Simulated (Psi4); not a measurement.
**PBE0/cc-pVDZ run of C3H8S (2-propanethiol)**

Aim: the vertical ionisation energy of C3H8S (2-propanethiol) at PBE0/cc-pVDZ, from 2 runs. 

The calculation is run with Psi4 1.11.

## Step 1: Starting point

The species is C3H8S (12 atoms), typed as a singlet with charge 0. SMILES: `CC(C)S`. Geometry: relaxed at PBE0-D4/def2-TZVP.

Bond lengths: C1–C2 1.518 Å, C2–C3 1.518 Å, C2–S4 1.822 Å, C1–H5 1.090 Å, C1–H6 1.094 Å, C1–H7 1.094 Å, C2–H8 1.095 Å, C3–H9 1.095 Å, C3–H10 1.094 Å, C3–H11 1.090 Å, S4–H12 1.344 Å. Some angles: C1–C2–C3 112.3°, C1–C2–S4 111.9°, C3–C2–S4 111.9°, C1–C2–H8 109.0°, C3–C2–H8 109.0°, S4–C2–H8 102.2°, C2–C1–H5 111.4°, C2–C1–H6 110.6°, C2–C1–H7 110.4°, C2–C3–H9 110.4°.

## Step 2: The energy at PBE0/cc-pVDZ

Input file c3h8s.xyz:

```xyz
12
C3H8S
C     -0.718200     0.903300    -0.645500
C      0.229200    -0.261600    -0.424100
C      0.999400    -0.139100     0.877800
S     -0.623700    -1.866000    -0.560300
H     -1.246200     0.810700    -1.595000
H     -1.464100     0.948900     0.153100
H     -0.167900     1.849300    -0.642300
H      0.939900    -0.306500    -1.256300
H      1.569200     0.795200     0.898300
H      0.314200    -0.130300     1.730200
H      1.691000    -0.971700     1.009800
H     -1.445700    -1.687500     0.488200
```

Input file c3h8s_ase.py:

```python
import numpy as np
from ase.calculators.psi4 import Psi4
from ase.io import read

atoms = read('c3h8s.xyz')
calc = Psi4(atoms=atoms, method='pbe0', basis='cc-pVDZ', memory='1600MB', num_threads=1, charge=0, multiplicity=1, label='psi4-calc')
calc.psi4.set_options({'puream': True, 'e_convergence': 1e-09, 'd_convergence': 1e-08, 'scf_type': 'pk', 'dft_radial_points': 99, 'dft_spherical_points': 590})
atoms.calc = calc

print(f'energy: {atoms.get_potential_energy():.6f} eV')
```

Command:

```console
$ python c3h8s_ase.py
```

psi4-calc.dat (excerpt; [...] marks lines left out):

```text
[...]
  Running in c1 symmetry.
[...]
  Nuclear repulsion =  170.634559775542073
[...]
  Multiplicity = 1
[...]
  Nalpha       = 21
  Nbeta        = 21
[...]
    Number of basis functions: 100
[...]
   @RKS iter   1:  -516.73172981210325   -1.07611e-01   7.54651e-03 DIIS/ADIIS
[...]
   @RKS iter  11:  -517.04629443492502   -4.32010e-12   3.00422e-09 DIIS
[...]
    Orbital Energies [Eh]
    ---------------------
    Doubly Occupied:
       1A    -89.022954     2A    -10.271061     3A    -10.229364
       4A    -10.229345     5A     -7.992391     6A     -5.929733
       7A     -5.926059     8A     -5.919343     9A     -0.846461
      10A     -0.723875    11A     -0.714496    12A     -0.595426
      13A     -0.478933    14A     -0.459277    15A     -0.431924
      16A     -0.402383    17A     -0.399216    18A     -0.363834
      19A     -0.351346    20A     -0.323543    21A     -0.242345
[...]
  @RKS Final Energy:  -517.04629443492502
   => Energetics <=
    Nuclear Repulsion Energy =            170.6345597755420727
    One-Electron Energy =               -1047.6238246359891946
    Two-Electron Energy =                 393.7805309509425342
    DFT Exchange-Correlation Energy =     -33.8375605254204501
    Empirical Dispersion Energy =           0.0000000000000000
    VV10 Nonlocal Energy =                  0.0000000000000000
    Total Energy =                       -517.0462944349250165
[...]
 Multipole Moments:
 ------------------------------------------------------------------------------------
     Multipole            Electronic (a.u.)      Nuclear  (a.u.)        Total (a.u.)
 ------------------------------------------------------------------------------------
 L = 1.  Multiply by 2.5417464519 to convert [e a0] to [Debye]
 Dipole X            :         -1.4066748            1.5106095            0.1039347
 Dipole Y            :         -5.7701021            6.3549007            0.5847986
 Dipole Z            :         -2.3617958            2.6446530            0.2828573
 Magnitude           :                                                    0.6578755
[...]
```

Standard output:

```text
energy: -14069.546310 eV
```

Wall time 45 s (1 thread of Intel Xeon Platinum 8488C (Sapphire Rapids), shared host); peak memory 0.92 GiB.

## Step 3: The doublet cation

Input file job.py:

```python
import psi4

psi4.set_memory(1600000000)
psi4.set_num_threads(1)
psi4.set_output_file('c3h8s.out', False)

m = psi4.geometry("""
1 2
C
C 1 1.517754
C 2 1.517616 1 112.33229
S 2 1.822111 3 111.88552 1 -126.81673
H 1 1.090371 2 111.35303 3 178.71313
H 1 1.093713 5 108.00702 2 -121.5726
H 1 1.094421 5 108.6291 6 -116.59854
H 2 1.095293 3 109.01421 1 120.9269
H 3 1.094536 2 110.43654 8 62.99097
H 3 1.093692 9 107.73906 2 -120.8506
H 3 1.090393 10 108.00883 9 117.16418
H 4 1.344209 2 96.37345 8 -179.98317
symmetry c1
no_reorient
no_com
""")

psi4.set_options({
    'basis': 'cc-pVDZ',
    'reference': 'uks',
    'puream': True,
    'e_convergence': 1e-09,
    'd_convergence': 1e-08,
    'scf_type': 'pk',
    'dft_radial_points': 99,
    'dft_spherical_points': 590,
    'maxiter': 200,
})

e_tot, wfn = psi4.energy('pbe0', molecule=m, return_wfn=True)
psi4.oeprop(wfn, 'QUADRUPOLE', 'MULLIKEN_CHARGES', 'MAYER_INDICES')
print(f'pbe0 energy: {e_tot:.10f} Eh')
```

Command:

```console
$ python job.py
```

c3h8s.out (excerpt; [...] marks lines left out):

```text
[...]
  Running in c1 symmetry.
[...]
  Nuclear repulsion =  170.634551406289660
[...]
  Multiplicity = 2
[...]
  Nalpha       = 21
  Nbeta        = 20
[...]
    Number of basis functions: 100
[...]
   @UKS iter   1:  -516.41552824017867    2.08590e-01   7.35875e-03 ADIIS/DIIS
[...]
   @UKS iter  14:  -516.71528599821318   -1.93268e-12   5.52018e-09 DIIS
[...]
   @S^2 Observed:                7.543452922E-01
[...]
  @UKS Final Energy:  -516.71528599821318
   => Energetics <=
    Nuclear Repulsion Energy =            170.6345514062896598
    One-Electron Energy =               -1037.1317507788671719
    Two-Electron Energy =                 383.3791955885691891
    DFT Exchange-Correlation Energy =     -33.5972822142048599
    Empirical Dispersion Energy =           0.0000000000000000
    VV10 Nonlocal Energy =                  0.0000000000000000
    Total Energy =                       -516.7152859982131758
[...]
 Multipole Moments:
 ------------------------------------------------------------------------------------
     Multipole            Electronic (a.u.)      Nuclear  (a.u.)        Total (a.u.)
 ------------------------------------------------------------------------------------
 L = 1.  Multiply by 2.5417464519 to convert [e a0] to [Debye]
 Dipole X            :          3.4226168           -3.0070420            0.4155747
 Dipole Y            :          5.3380146           -5.2938544            0.0441602
 Dipole Z            :          3.5782785           -3.5487621            0.0295164
 Magnitude           :                                                    0.4189555
 L = 2.  Multiply by 1.3450342976 to convert [e a0^2] to [Debye ang]
 Quadrupole XX       :       -110.7387720           93.2157444          -17.5230276
 Quadrupole XY       :        -70.9381093           72.9008274            1.9627181
[...]
```

On the terminal:

```text
pbe0 energy: -516.7152859982 Eh
```

It took 74 s on 1 thread of Intel Xeon Platinum 8488C (Sapphire Rapids), shared host; peak memory 0.89 GiB.

## Step 4: Results

Level: PBE0/cc-pVDZ.

| quantity | value |
| --- | --- |
| singlet C3H8S: total energy | -517.04629 Eh |
| singlet C3H8S: dipole moment | 1.67 D |
| singlet C3H8S: HOMO energy | -6.59 eV |
| singlet C3H8S: LUMO energy | 0.99 eV |
| singlet C3H8S: HOMO–LUMO gap | 7.58 eV |
| doublet cation: total energy | -516.71529 Eh |
| doublet cation: HOMO energy (highest over α and β) | -15.06 eV |
| doublet cation: LUMO energy (lowest over α and β) | -11.31 eV |
| doublet cation: ⟨S²⟩ | 0.754 |
| vertical ionisation energy (to the doublet cation) | 9.007 eV |

In words: The vertical ionisation energy comes to 9.01 eV (208 kcal/mol). −ε(HOMO) before ionisation, 6.59 eV, is 2.41 eV below this ionisation energy. Mulliken charges (doublet cation) run from -0.39 on C2 to +0.51 on S4.
